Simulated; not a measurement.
Nudged elastic band run: BFH4

input.yaml

```yaml
crystal:
  periodic: [false, false, false]
  atoms:
    - { symbol: B, position_ang: [0.002436, 0.059838, 0.064063] }
    - { symbol: H, position_ang: [-0.003468, 0.466904, 1.226029] }
    - { symbol: H, position_ang: [1.048979, 0.136466, -0.547562] }
    - { symbol: H, position_ang: [-1.052991, 0.073473, -0.536811] }
    - { symbol: F, position_ang: [0.058627, -1.736095, 0.634547] }
    - { symbol: H, position_ang: [0.052318, -1.403186, 1.520133] }
basis:
  gaussian: { orbitals: def2-SVP }
hamiltonian:
  xc: pbe
neb:
  order_check: false
  images: 5
  f_tol: 0.05
  max_iterations: 60
  final_atoms:
    - { symbol: B, position_ang: [0.01657404, -0.50719424, -0.57168825] }
    - { symbol: H, position_ang: [0.02244682, 0.29591693, 2.3218513] }
    - { symbol: H, position_ang: [1.0732542, 0.09329927, -0.64736506] }
    - { symbol: H, position_ang: [-1.08237605, 0.01335577, -0.63730213] }
    - { symbol: F, position_ang: [0.06597063, -1.82527917, -0.41891327] }
    - { symbol: H, position_ang: [0.01003136, -0.47269856, 2.31381642] }
  initial_path:
    images:
      - { positions_ang: [[0.002436, 0.059838, 0.064063], [-0.003468, 0.466904, 1.226029], [1.048979, 0.136466, -0.547562], [-1.052991, 0.073473, -0.536811], [0.058627, -1.736095, 0.634547], [0.052318, -1.403186, 1.520133]] }
      - { positions_ang: [[0.00073731, 0.04177373, 0.04469532], [-0.00265505, 0.30559052, 1.33261669], [1.04171701, 0.09771021, -0.56170178], [-1.04658515, 0.05185483, -0.55386367], [0.0638135, -1.66979893, 0.58770072], [0.04887339, -1.22973036, 1.51095172]] }
      - { positions_ang: [[-0.00096139, 0.02370947, 0.02532764], [-0.0018421, 0.14427704, 1.43920437], [1.03445502, 0.05895441, -0.57584155], [-1.04017931, 0.03023667, -0.57091634], [0.069, -1.60350287, 0.54085443], [0.04542878, -1.05627472, 1.50177044]] }
      - { positions_ang: [[-0.00266008, 0.0056452, 0.00595996], [-0.00102915, -0.01703643, 1.54579206], [1.02719303, 0.02019862, -0.58998133], [-1.03377346, 0.0086185, -0.587969], [0.07418649, -1.5372068, 0.49400815], [0.04198417, -0.88281908, 1.49258917]] }
      - { positions_ang: [[0.00375129, -0.16530128, -0.18658944], [0.00679617, 0.08728135, 1.80447847], [1.04254675, 0.0445655, -0.60910924], [-1.04997432, 0.01019759, -0.60441338], [0.07144787, -1.63323093, 0.18970101], [0.03133323, -0.74611224, 1.76633158]] }
      - { positions_ang: [[0.01016266, -0.33624776, -0.37913885], [0.0146215, 0.19159914, 2.06316489], [1.05790047, 0.06893239, -0.62823715], [-1.06617518, 0.01177668, -0.62085776], [0.06870925, -1.72925505, -0.11460613], [0.0206823, -0.6094054, 2.040074]] }
      - { positions_ang: [[0.01657404, -0.50719424, -0.57168825], [0.02244682, 0.29591693, 2.3218513], [1.0732542, 0.09329927, -0.64736506], [-1.08237605, 0.01335577, -0.63730213], [0.06597063, -1.82527917, -0.41891327], [0.01003136, -0.47269856, 2.31381642]] }
```

Launched with:

```bash
$ dft run input.yaml --threads 1 --pin off --max-ram 2048MiB --backend cpu --events-out ev --progress --plain --runs-dir out
```

Output, in part (warnings, iteration lines, the closing report on the highest movable image, with atoms numbered from 0):

```
NEB end point (image 0): max|allowed force component| = 5.430e-3 eV/Å (the criterion of neb.relax_end_points is 1.000e-2)
NEB end point (image 6): max|allowed force component| = 1.973e-2 eV/Å (the criterion of neb.relax_end_points is 1.000e-2)
NEB iter   1: max|band force component| = 5.669e0 eV/Å  barrier→ = 1.5100 eV  barrier← = 2.7308 eV  Δτ_max = 0.1971 Å  (154 SCF iters)
NEB iter   2: max|band force component| = 3.660e0 eV/Å  barrier→ = 0.5074 eV  barrier← = 1.7282 eV  Δτ_max = 0.1965 Å  (144 SCF iters)
NEB iter   3: max|band force component| = 2.366e0 eV/Å  barrier→ = 0.3419 eV  barrier← = 1.5628 eV  Δτ_max = 0.1964 Å  (140 SCF iters)
NEB iter   4: max|band force component| = 6.000e0 eV/Å  barrier→ = 0.7053 eV  barrier← = 1.9261 eV  Δτ_max = 0.1011 Å  (146 SCF iters)
NEB iter   5: max|band force component| = 2.932e0 eV/Å  barrier→ = 0.1074 eV  barrier← = 1.3282 eV  Δτ_max = 0.1027 Å  (127 SCF iters)
NEB iter   6: max|band force component| = 1.299e0 eV/Å  barrier→ = 0.0805 eV  barrier← = 1.3013 eV  Δτ_max = 0.0558 Å  (130 SCF iters)
NEB iter   7: max|band force component| = 3.098e-1 eV/Å  barrier→ = 0.0753 eV  barrier← = 1.2961 eV  CI = image 1  Δτ_max = 0.1294 Å  (132 SCF iters)
NEB iter   8: max|band force component| = 3.478e-1 eV/Å  barrier→ = 0.1426 eV  barrier← = 1.3634 eV  CI = image 1  Δτ_max = 0.0632 Å  (130 SCF iters)
NEB iter   9: max|band force component| = 2.111e-1 eV/Å  barrier→ = 0.1456 eV  barrier← = 1.3664 eV  CI = image 1  Δτ_max = 0.0298 Å  (127 SCF iters)
NEB iter  10: max|band force component| = 1.205e-1 eV/Å  barrier→ = 0.1454 eV  barrier← = 1.3662 eV  CI = image 1  Δτ_max = 0.0087 Å  (125 SCF iters)
NEB iter  11: max|band force component| = 9.237e-2 eV/Å  barrier→ = 0.1446 eV  barrier← = 1.3654 eV  CI = image 1  Δτ_max = 0.0073 Å  (112 SCF iters)
NEB iter  12: max|band force component| = 2.597e-2 eV/Å  barrier→ = 0.1445 eV  barrier← = 1.3653 eV  CI = image 1  Δτ_max = 0.0000 Å  (228 SCF iters)
Total energy: -3450.13425416 eV, -126.7900952554 hartree
Atom 0 at     0.009028    -0.159876     0.057554 Å, force    -0.001383     0.013672    -0.003564 eV/Å
Atom 1 at     0.003408     0.217523     1.313986 Å, force     0.001087     0.010962    -0.006063 eV/Å
Atom 2 at     1.065972     0.123777    -0.458834 Å, force    -0.001516     0.005684    -0.002395 eV/Å
Atom 3 at    -1.067684     0.061558    -0.448392 Å, force     0.001697     0.003450    -0.003659 eV/Å
Atom 4 at     0.058336    -1.743298     0.573821 Å, force    -0.001122    -0.003642     0.018393 eV/Å
Atom 5 at     0.036841    -0.902284     1.322265 Å, force     0.001236    -0.030126    -0.002712 eV/Å
Dipole moment:     0.000251     0.033354     0.271758 e Å
```

The run converged. A vibrational analysis at the climbing image gives one clearly imaginary mode, 801i cm⁻¹: a first-order saddle point. The orbitals stay closed-shell, which can raise the energy where a bond breaks towards radicals; this wasn't checked here.

Final band (atoms are numbered from 1 in the order of the input):

```csv
image,path coordinate (Å),energy (kcal/mol),B1–H2 (Å),F5–H6 (Å),B1–F5 (Å)
0,0.00,0.0,1.23,0.95,1.89
1,0.65,3.3,1.31,1.13,1.67
2,1.09,-10.2,1.51,1.56,1.45
3,1.52,-23.2,1.83,2.02,1.36
4,1.95,-27.1,2.19,2.46,1.33
5,2.38,-28.0,2.56,2.83,1.33
6,2.81,-28.2,3.00,3.05,1.33
```

Run time: 45 s on 1 thread of Arm Neoverse V1, on a shared host, peak memory 0.091 GiB.
